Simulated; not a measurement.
A run on CH6FN2P, SMILES `NPNCF` with other settings.

```yaml
crystal:
  periodic: [false, false, false]
  atoms:
    - {symbol: N, position_ang: [-1.130314, 1.295410, 0.935972]}
    - {symbol: P, position_ang: [-0.801225, -0.338119, 1.215969]}
    - {symbol: N, position_ang: [0.615221, -0.810190, 0.370560]}
    - {symbol: C, position_ang: [0.800047, -0.656164, -1.009608]}
    - {symbol: F, position_ang: [0.992463, 0.684270, -1.392681]}
    - {symbol: H, position_ang: [-0.807353, 1.923776, 1.654522]}
    - {symbol: H, position_ang: [-0.993394, 1.684615, 0.014048]}
    - {symbol: H, position_ang: [-1.667718, -0.848518, 0.215686]}
    - {symbol: H, position_ang: [1.463420, -0.800310, 0.916197]}
    - {symbol: H, position_ang: [-0.090340, -0.994583, -1.545593]}
    - {symbol: H, position_ang: [1.684593, -1.197088, -1.354469]}
basis:
  gaussian: {orbitals: cc-pVTZ, final_grid: {core_spheres: 8, valence_spheres: 7, degree: 23}}
hamiltonian: {xc: {name: r2SCAN}, dispersion: d3bj}
output: {forces: true}
```

```sh
$ dft run in.yaml --threads 4 --pin off --events-out ev --progress --plain --max-ram 10444MiB
```

Shortened log:

```
Warning: the engine holds no damping parameters fitted to this dispersion correction and functional, so the run takes those fitted to r2scan beside the three-body term, which d3bj leaves out (hamiltonian.dispersion, under Limitations)
Functional definition: r2SCAN
1285 factors; their error is unknown
mean field evaluation 1: about -16108.4398 eV, gradient 7.9e1 eV
mean field evaluation 2: about -16088.3703 eV, gradient 1.2e2 eV
mean field evaluation 4: about -16119.6653 eV, gradient 6.7e0 eV
mean field evaluation 8: about -16119.7423 eV, gradient 2.9e-1 eV
mean field evaluation 16: about -16119.7038 eV, gradient 3.9e-4 eV
mean field -16119.70381456 eV, -592.3881888573 hartree, gradient 1.1e-5 eV, S^2 0.000000; 0 other end points of the search recorded, 0 dependent functions left out
reference -16119.70382646 eV, -592.3881892947 hartree; 25, 25 occupied and 213, 213 virtual orbitals, 1285 factors
Total energy: -16119.76804918 eV, -592.3905494363 hartree
Atom 0 at    -1.130314     1.295410     0.935972 Å, force    -0.146804     0.301273    -0.020687 eV/Å
Atom 1 at    -0.801225    -0.338119     1.215969 Å, force    -0.145717    -0.174488     0.284949 eV/Å
Atom 2 at     0.615221    -0.810190     0.370560 Å, force     0.212804    -0.199136     0.016820 eV/Å
Atom 3 at     0.800047    -0.656164    -1.009608 Å, force    -0.014597    -0.315280    -0.113596 eV/Å
Atom 4 at     0.992463     0.684270    -1.392681 Å, force     0.047006     0.377654    -0.096652 eV/Å
Atom 5 at    -0.807353     1.923776     1.654522 Å, force     0.032543     0.016468    -0.008810 eV/Å
Atom 6 at    -0.993394     1.684615     0.014048 Å, force     0.023148     0.015820    -0.025133 eV/Å
Atom 7 at    -1.667718    -0.848518     0.215686 Å, force    -0.044040    -0.031283    -0.075163 eV/Å
Atom 8 at     1.463420    -0.800310     0.916197 Å, force     0.041567     0.018570     0.014821 eV/Å
Atom 9 at    -0.090340    -0.994583    -1.545593 Å, force    -0.012191    -0.002954     0.017249 eV/Å
Atom 10 at     1.684593    -1.197088    -1.354469 Å, force     0.006281    -0.006644     0.006202 eV/Å
Dipole moment:     0.232904    -0.017848    -0.054931 e Å
```

It took 0.95 s on 4 threads of an AMD EPYC 9R45 on a shared host, with 0.31 GiB of host memory at the peak.
